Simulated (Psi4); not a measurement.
# revPBE/aug-cc-pVTZ run of NO+ (nitrosonium), part 2 of 2

Psi4 1.11. The steps go on from the part before.

**3. The distorted shape, same level**

input.json reads:

```json
{
 "schema_name": "qcschema_input",
 "schema_version": 1,
 "molecule": {
  "schema_name": "qcschema_molecule",
  "schema_version": 2,
  "symbols": ["N", "O"],
  "geometry": [0.0, 0.0, -0.30137352, 0.0, 0.0, 2.00919461],
  "molecular_charge": 1,
  "molecular_multiplicity": 1,
  "fix_symmetry": "c1",
  "fix_com": true,
  "fix_orientation": true
 },
 "driver": "gradient",
 "model": {
  "method": "revpbe",
  "basis": "aug-cc-pVTZ"
 },
 "keywords": {
  "puream": true,
  "e_convergence": 1e-09,
  "d_convergence": 1e-08,
  "scf_type": "pk",
  "dft_radial_points": 99,
  "dft_spherical_points": 590,
  "scf_properties": ["MULLIKEN_CHARGES", "MAYER_INDICES", "DIPOLE"]
 }
}
```

Command:

```bash
$ psi4 --qcschema input.json -n 1 --memory 1600MB
```

stdout:

```text
Psi4 1.11 release

gradient() will perform analytic gradient computation.

   => Loading Basis Set <=

    Name: AUG-CC-PVTZ
    Role: ORBITAL
    Keyword: BASIS

         ---------------------------------------------------------
                                   SCF
                              RKS Reference
                        1 Threads,   1525 MiB Core
         ---------------------------------------------------------

  ==> Geometry <==

    Molecular point group: c1
    Full point group: C_inf_v

    Geometry (in Bohr), charge = 1, multiplicity = 1:

       Center              X                  Y                   Z               Mass
    ------------   -----------------  -----------------  -----------------  -----------------
         N            0.000000000000     0.000000000000    -0.301373520000    14.003074004430
         O            0.000000000000     0.000000000000     2.009194610000    15.994914619570

  Running in c1 symmetry.

  Rotational constants: A = ************  B =      0.91432  C =      0.91432 [cm^-1]
  Rotational constants: A = ************  B =  27410.54758  C =  27410.54758 [MHz]
  Nuclear repulsion =   24.236463436375711

  Charge       = 1
  Multiplicity = 1
  Electrons    = 14
  Nalpha       = 7
  Nbeta        = 7

  ==> Algorithm <==

  SCF Algorithm Type is PK.
  DIIS enabled.
  MOM disabled.
  Fractional occupation disabled.
  Guess Type is SAD.
  Energy threshold   = 1.00e-09
  Density threshold  = 1.00e-08
  Integral threshold = 1.00e-12

  ==> Primary Basis <==

  Basis Set: AUG-CC-PVTZ
    Blend: AUG-CC-PVTZ
    Number of shells: 28
    Number of basis functions: 92
    Number of Cartesian functions: 110
    Spherical Harmonics?: true
    Max angular momentum: 3

  ==> DFT Potential <==

   => LibXC <=

    Version 7.1.2

   => Composite Functional: REVPBE <=

    revPBE GGA Exchange-Correlation Functional

    Deriv               =              1
    GGA                 =           TRUE
    Meta                =          FALSE

    Exchange Hybrid     =          FALSE
    MP2 Hybrid          =          FALSE

   => Exchange Functionals <=

    1.0000   XC_GGA_X_PBE_R

   => Correlation Functionals <=

    1.0000     XC_GGA_C_PBE

   => LibXC Density Thresholds  <==

    XC_GGA_C_PBE:  1.00E-12
    XC_GGA_X_PBE_R:  1.00E-15

   => Molecular Quadrature <=

    Radial Scheme          =       TREUTLER
    Pruning Scheme         =           NONE
    Nuclear Scheme         =       TREUTLER

    Blocking Scheme        =         OCTREE
    BS radius alpha        =              1
    Pruning alpha          =              1
    Radial Points          =             99
    Spherical Points       =            590
    Total Points           =         115284
    Total Blocks           =            934
    Max Points             =            255
    Max Functions          =             92
    Weights Tolerance      =       1.00E-15

  ==> Integral Setup <==

  Using in-core PK algorithm.
   Calculation information:
      Number of atoms:                   2
      Number of AO shells:              28
      Number of primitives:             60
      Number of atomic orbitals:       110
      Number of basis functions:        92

      Integral cutoff                 1.00e-12
      Number of threads:                 1

  Performing in-core PK
  Using 18305562 doubles for integral storage.
  We computed 82621 shell quartets total.
  Whereas there are 82621 unique shell quartets.

  ==> DiskJK: Disk-Based J/K Matrices <==

    J tasked:                  Yes
    K tasked:                   No
    wK tasked:                  No
    Memory [MiB]:              850
    Schwarz Cutoff:          1E-12

  Cached 100.0% of DFT collocation blocks in 0.287 [GiB].

  Minimum eigenvalue in the overlap matrix is 3.3925598642E-04.
  Reciprocal condition number of the overlap matrix is 6.9845287576E-05.
    Using symmetric orthogonalization.

  ==> Pre-Iterations <==

  SCF Guess: Superposition of Atomic Densities via on-the-fly atomic UHF (no occupation information).

   -------------------------
    Irrep   Nso     Nmo
   -------------------------
     A         92      92
   -------------------------
    Total      92      92
   -------------------------

  ==> Iterations <==

                        Total Energy        Delta E     RMS |[F,P]|

   @RKS iter SAD:  -129.48001939220998   -1.29480e+02   0.00000e+00
   @RKS iter   1:  -129.51640037860992   -3.63810e-02   1.42460e-03 DIIS/ADIIS
   @RKS iter   2:  -129.45979620361575    5.66042e-02   4.75108e-03 DIIS/ADIIS
   @RKS iter   3:  -129.51790870339798   -5.81125e-02   1.48280e-03 DIIS/ADIIS
   @RKS iter   4:  -129.52425553790886   -6.34683e-03   8.78740e-05 DIIS
   @RKS iter   5:  -129.52426793029321   -1.23924e-05   4.08920e-05 DIIS
   @RKS iter   6:  -129.52427316481024   -5.23452e-06   2.35865e-06 DIIS
   @RKS iter   7:  -129.52427317938142   -1.45712e-08   3.53343e-07 DIIS
   @RKS iter   8:  -129.52427317976068   -3.79259e-10   6.67671e-09 DIIS
  Energy and wave function converged.

  ==> Post-Iterations <==

   Electrons on quadrature grid:
      Ntotal   =   13.9999999920 ; deviation = -7.982e-09

    Orbital Energies [Eh]
    ---------------------

    Doubly Occupied:

       1A    -19.388879     2A    -14.650517     3A     -1.544934
       4A     -1.044511     5A     -0.859102     6A     -0.859102
       7A     -0.838271

    Virtual:

       8A     -0.587016     9A     -0.587016    10A     -0.210423
      11A     -0.184554    12A     -0.136657    13A     -0.136657
      14A     -0.100716    15A     -0.073572    16A     -0.048412
      17A     -0.048412    18A      0.027074    19A      0.027074
      20A      0.047942    21A      0.175805    22A      0.175805
      23A      0.191034    24A      0.244532    25A      0.244532
      26A      0.285617    27A      0.305071    28A      0.305071
      29A      0.332553    30A      0.357985    31A      0.357985
      32A      0.559829    33A      0.635865    34A      0.635865
      35A      0.829892    36A      0.838740    37A      0.838740
      38A      0.915205    39A      0.915205    40A      0.982705
      41A      0.982705    42A      1.086355    43A      1.095657
      44A      1.095657    45A      1.325491    46A      1.325491
      47A      1.362918    48A      1.492828    49A      1.492828
      50A      1.526639    51A      1.526639    52A      1.727985
      53A      1.822249    54A      1.822249    55A      1.924408
      56A      1.960965    57A      1.960965    58A      1.987261
      59A      1.987261    60A      2.548724    61A      2.847165
      62A      2.847165    63A      3.064597    64A      3.489731
      65A      3.489731    66A      3.942527    67A      3.942527
      68A      3.944996    69A      3.944996    70A      4.070518
      71A      4.100273    72A      4.100274    73A      4.122031
      74A      4.122031    75A      4.355921    76A      4.419689
      77A      4.624405    78A      4.624405    79A      5.460755
      80A      5.460755    81A      5.710412    82A      5.710412
      83A      5.914047    84A      5.914048    85A      6.161646
      86A      6.161646    87A      6.296500    88A      6.352608
      89A      6.352608    90A      6.524735    91A     10.989315
      92A     12.548675

    Final Occupation by Irrep:
              A
    DOCC [     7 ]
    NA   [     7 ]
    NB   [     7 ]

  @RKS Final Energy:  -129.52427317976068

   => Energetics <=

    Nuclear Repulsion Energy =             24.2364634363757112
    One-Electron Energy =                -218.4489005980171328
    Two-Electron Energy =                  79.4967102847725471
    DFT Exchange-Correlation Energy =     -14.8085463028918252
    Empirical Dispersion Energy =           0.0000000000000000
    VV10 Nonlocal Energy =                  0.0000000000000000
    Total Energy =                       -129.5242731797606837

Computation Completed

Properties will be evaluated at   0.000000,   0.000000,   0.000000 [a0]

Properties computed using the SCF density matrix

 Multipole Moments:

 ------------------------------------------------------------------------------------
     Multipole            Electronic (a.u.)      Nuclear  (a.u.)        Total (a.u.)
 ------------------------------------------------------------------------------------

 L = 1.  Multiply by 2.5417464519 to convert [e a0] to [Debye]
 Dipole X            :         -0.0000000            0.0000000           -0.0000000
 Dipole Y            :         -0.0000000            0.0000000           -0.0000000
 Dipole Z            :        -13.2829999           13.9639422            0.6809423
 Magnitude           :                                                    0.6809423

 ------------------------------------------------------------------------------------
  Mulliken Charges: (a.u.)
   Center  Symbol    Alpha    Beta     Spin     Total
       1     N     3.12938  3.12938  0.00000  0.74125
       2     O     3.87062  3.87062  0.00000  0.25875

   Total alpha =  7.00000, Total beta =  7.00000, Total charge =  1.00000

  Mayer Bond Indices:

  Irrep: 1 Size: 2 x 2

                 1                   2

    1     0.00000000000000     2.58973819347095
    2     2.58973819347095     0.00000000000000

  Atomic Valences:

 #  #
 Irrep: 1
      1:    2.589738193470954
      2:    2.589738193470954

	total time  =          3 seconds =       0.05 minutes

         ------------------------------------------------------------
                                   SCF GRAD
         ------------------------------------------------------------

  ==> Geometry <==

    Molecular point group: c1
    Full point group: C_inf_v

    Geometry (in Bohr), charge = 1, multiplicity = 1:

       Center              X                  Y                   Z               Mass
    ------------   -----------------  -----------------  -----------------  -----------------
         N            0.000000000000     0.000000000000    -0.301373520000    14.003074004430
         O            0.000000000000     0.000000000000     2.009194610000    15.994914619570

  Nuclear repulsion =   24.236463436375711

  ==> Basis Set <==

  Basis Set: AUG-CC-PVTZ
    Blend: AUG-CC-PVTZ
    Number of shells: 28
    Number of basis functions: 92
    Number of Cartesian functions: 110
    Spherical Harmonics?: true
    Max angular momentum: 3

  ==> DirectJKGrad: Integral-Direct SCF Gradients <==

    Gradient:                    1
    J tasked:                  Yes
    K tasked:                   No
    wK tasked:                  No
    Integrals threads:           1
    Schwarz Cutoff:          1E-12

  ==> DFT Potential <==

   => LibXC <=

    Version 7.1.2

   => Composite Functional: REVPBE <=

    revPBE GGA Exchange-Correlation Functional

    Deriv               =              1
    GGA                 =           TRUE
    Meta                =          FALSE

    Exchange Hybrid     =          FALSE
    MP2 Hybrid          =          FALSE

   => Exchange Functionals <=

    1.0000   XC_GGA_X_PBE_R

   => Correlation Functionals <=

    1.0000     XC_GGA_C_PBE

   => LibXC Density Thresholds  <==

    XC_GGA_C_PBE:  1.00E-12
    XC_GGA_X_PBE_R:  1.00E-15

   => Molecular Quadrature <=

    Radial Scheme          =       TREUTLER
    Pruning Scheme         =           NONE
    Nuclear Scheme         =       TREUTLER

    Blocking Scheme        =         OCTREE
    BS radius alpha        =              1
    Pruning alpha          =              1
    Radial Points          =             99
    Spherical Points       =            590
    Total Points           =         115284
    Total Blocks           =            934
    Max Points             =            255
    Max Functions          =             92
    Weights Tolerance      =       1.00E-15

  -Total Gradient:
     Atom            X                  Y                   Z
    ------   -----------------  -----------------  -----------------
       1       -0.000000000000    -0.000000000000    -0.247623376040
       2       -0.000000000000     0.000000000000     0.247621930819

	total time  =          3 seconds =       0.05 minutes

    Psi4 run time: 0:00:06.41
```

The result, in JSON:

```text
{
 "driver": "gradient",
 "model": {
  "method": "revpbe",
  "basis": "aug-cc-pVTZ"
 },
 "success": true,
 "return_result": [-5.010701018247181e-14, -4.340618421478386e-14, -0.247623376040357, -4.212566140020624e-14, 1.6623581071888167e-14, 0.24762193081943829],
 "properties": {
  "calcinfo_nbasis": 92,
  "calcinfo_nmo": 92,
  "calcinfo_nalpha": 7,
  "calcinfo_nbeta": 7,
  "calcinfo_natom": 2,
  "nuclear_repulsion_energy": 24.23646343637571,
  "return_energy": -129.52427317976068,
  "return_gradient": [-5.010701018247181e-14, -4.340618421478386e-14, -0.247623376040357, -4.212566140020624e-14, 1.6623581071888167e-14, 0.24762193081943829],
  "scf_one_electron_energy": -218.44890059801713,
  "scf_two_electron_energy": 79.49671028477255,
  "scf_xc_energy": -14.808546302891825,
  "scf_dipole_moment": [-8.671026964193869e-16, -4.993971469904692e-15, 0.6809423253615936],
  "scf_total_energy": -129.52427317976068,
  "scf_total_gradient": [-5.010701018247181e-14, -4.340618421478386e-14, -0.247623376040357, -4.212566140020624e-14, 1.6623581071888167e-14, 0.24762193081943829],
  "scf_iterations": 8
 }
}
```

It took 7.5 s on 1 thread of Intel Xeon 6975P-C (Granite Rapids), shared host; peak memory 0.65 GiB.

**4. Results**

What follows sums up all 2 parts.

Level: revPBE/aug-cc-pVTZ.

| quantity | value |
| --- | --- |
| first shape: total energy | -129.56659 Eh |
| first shape: HOMO energy | -23.08 eV |
| first shape: LUMO energy | -14.45 eV |
| first shape: HOMO–LUMO gap | 8.64 eV |
| first shape: largest force on an atom | 1.532 eV/Å |
| distorted shape: total energy | -129.52427 Eh |
| distorted shape: HOMO energy | -22.81 eV |
| distorted shape: LUMO energy | -15.97 eV |
| distorted shape: HOMO–LUMO gap | 6.84 eV |
| distorted shape: largest force on an atom | 12.733 eV/Å |
| energy change with the N1–O2 bond stretched from 1.063 to 1.223 Å | 1.151 eV |

**Reading.** With the N1–O2 bond stretched from 1.063 to 1.223 Å the energy rises by 1.15 eV (27 kcal/mol). The first shape isn't relaxed at this level, so the change isn't measured from a minimum. The largest force (first shape) is 1.53 eV/Å: the shape isn't a stationary point for this species at this level.
